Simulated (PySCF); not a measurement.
Spectra and structures to be paired. Method used: TDDFT CAM-B3LYP/def2-SVPD, vertical, gas phase, core orbitals frozen in the response (PySCF). Geometries: GFN2-xTB; one conformer of each isolated species. Triplets are in the Tamm–Dancoff approximation.

A. `CC#CC(F)F`
B. `CC(C)CO`
C. `[SiH3]O[SiH2]C(C)=S`
D. `C#C/C=C(/C#N)O[SiH2]O`
E. `CCCOC`

Lowest singlet levels (six at most, fewer where fewer were computed) with oscillator strengths:

1. 2.16 eV (f 0.000); 5.40 eV (f 0.043); 5.41 eV (f 0.087); 6.01 eV (f 0.066); 6.15 eV (f 0.109); 6.46 eV (f 0.076); T1 1.65 eV
2. 6.96 eV (f 0.004); 8.17 eV (f 0.030); 8.43 eV (f 0.009); 8.49 eV (f 0.013); 8.71 eV (f 0.018); 9.11 eV (f 0.016); T1 6.66 eV
3. 6.33 eV (f 0.000); 6.66 eV (f 0.002); 6.74 eV (f 0.001); 7.65 eV (f 0.014); 7.72 eV (f 0.015); 8.69 eV (f 0.166); T1 5.30 eV
4. 7.16 eV (f 0.026); 8.00 eV (f 0.000); 8.21 eV (f 0.027); 8.43 eV (f 0.049); 8.47 eV (f 0.012); 8.89 eV (f 0.021); T1 6.97 eV
5. 4.88 eV (f 0.367); 5.33 eV (f 0.000); 5.58 eV (f 0.000); 6.55 eV (f 0.001); 6.68 eV (f 0.000); 6.86 eV (f 0.084); T1 2.84 eV

Question: Which spectrum belongs to which structure?

Answer: 1 = C, 2 = B, 3 = A, 4 = E, 5 = D.
- A: S1 at 6.33 eV, HOMO→LUMO+1 (85%); Löwdin shares by element: HOMO carbon 90%; LUMO carbon 62% or more, hydrogen 8% or more (atoms not listed hold the other 30%); HOMO -9.67 and LUMO 1.09 eV.
- B: S1 at 6.96 eV, HOMO→LUMO (78%), HOMO→LUMO+1 (15%); Löwdin shares by element: HOMO oxygen 54%, carbon 26% or more, hydrogen 7% or more; LUMO hydrogen 25% or more, oxygen 21%, carbon 11% or more (atoms not listed hold the other 43%); HOMO -9.29 and LUMO 1.24 eV.
- C: S1 at 2.16 eV, HOMO→LUMO (99%); S1 has the pattern of n→π* at C=S; HOMO -7.66 and LUMO -1.29 eV.
- D: S1 at 4.88 eV, HOMO→LUMO (93%); Löwdin shares by element: HOMO carbon 70% or more (atoms not listed hold the other 30%); LUMO carbon 52% or more, nitrogen 13% (atoms not listed hold the other 35%); HOMO -8.50 and LUMO -1.07 eV; point group Cs, 3 of its 6 listed states under f = 0.0005.
- E: S1 at 7.16 eV, HOMO→LUMO (73%), HOMO→LUMO+1 (18%); Löwdin shares by element: HOMO oxygen 60%, carbon 20% or more, hydrogen 5% or more (atoms not listed hold the other 15%); LUMO carbon 44% or more, hydrogen 7% or more (atoms not listed hold the other 49%); HOMO -8.86 and LUMO 1.43 eV; point group Cs, 1 of its 6 listed states under f = 0.0005.

Run times: 5 timed runs behind this (TDDFT CAM-B3LYP/def2-SVPD; inputs of 10 to 15 atoms) took 20 to 73 s of wall time each (median 38 s), on one thread of Arm Neoverse N1 or Arm Neoverse V2 (where recorded). Some hosts were shared with other jobs.
